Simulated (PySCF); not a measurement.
Species: C₃H₉OS (charge +1).
SMILES: `C[S+](=O)(C)C`

The geometry is computed with GFN2-xTB (gas phase).

Masses are those of the commonest isotopes; rigid-rotor values at the optimised geometry. 

(1) What are A, B and C (cm⁻¹)?

(2) Classify the top.

(3) What does the inertial defect say?

(4) Estimate the classical rotational partition function at 10 K, 298.15 K and 500 K.

Results:

(1) Ia = 128.28, Ib = 128.32, Ic = 142.13 u·Å²; 505379 MHz·u·Å²/I gives 3940, 3939 and 3556 MHz, that is A = 0.13142, B = 0.13138, C = 0.11861 cm⁻¹.

(2) An oblate symmetric top, as the point group C3v requires two equal moments; the computed ones differ by 0.03 % because the geometry is symmetric only within the optimiser's tolerance; Ray's κ = 0.994.

(3) Not planar: Δ = Ic − Ia − Ib = -114.46 u·Å². For a rigid frame Δ = −2 Σ m c², so Σ m c² = 57.23 u·Å² lies off the ab plane: 8.59 from hydrogen and 48.64 from heavier atoms. The atom farthest from that plane is 1.66 Å away.

(4) Point group C3v, symmetry number σ = 3; q = (√π/σ)·√((kT/h)³/(ABC)), k/h = 20836.6 MHz/K: 239 at 10 K, 38900 at 298.15 K, 84600 at 500 K.

Whether it is a minimum is left open (no frequencies). These are rigid-rotor constants of the computed structure; measured ground-state constants (B0) also hold zero-point vibration.

The PBE0/pcSseg-1 NMR shielding run behind this (14 atoms in its input) took 12 s of wall time on one thread (processor not recorded).
